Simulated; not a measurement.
Results of PBE-D3(BJ) (PAW) for antifluorite Na₂Se.

Numerical settings: plane-wave cutoff 520 eV, 8×8×8 k mesh, Fermi–Dirac smearing 0.01 eV, scalar-relativistic PAW data made under PBE.

Pressure at four volumes; x = ln(V/25.155 Å³). One pressure is withheld.

| V (Å³/atom) | x | P (GPa) |
|---|---|---|
| 23.645 | -0.0619 | 1.928 |
| 25.155 | 0.0000 | -0.001 |
| 26.161 | 0.0392 | -0.984 |
| 26.664 | 0.0583 | ? |

Problem. Pass a parabola P(x) through the three rows shown, estimate the bulk modulus and its pressure derivative near zero pressure, and predict the withheld pressure.

Solution. Slopes between the rows: (-0.001 − (1.928))/(0.0000 − (-0.0619)) = -31.16 and (-0.984 − (-0.001))/(0.0392 − (0.0000)) = -25.08 GPa. Their difference over the span 0.1011 is c = 6.08/0.1011 = 60.1 GPa, so P(x) = 1.928 + (-31.16)(x − (-0.0619)) + 60.1 (x − (-0.0619))(x − (0.0000)). At the middle row B = −dP/dx = −[-31.16 + 60.1 × 0.0619] = 27.4 GPa, and B′ = dB/dP = 2c/B = 4.4. At x = 0.0583 the parabola gives -1.396 GPa; the run gives -1.403 GPa. The Birch–Murnaghan fit to the energies at all volumes has B0 = 27.3 GPa and B′ = 4.3.
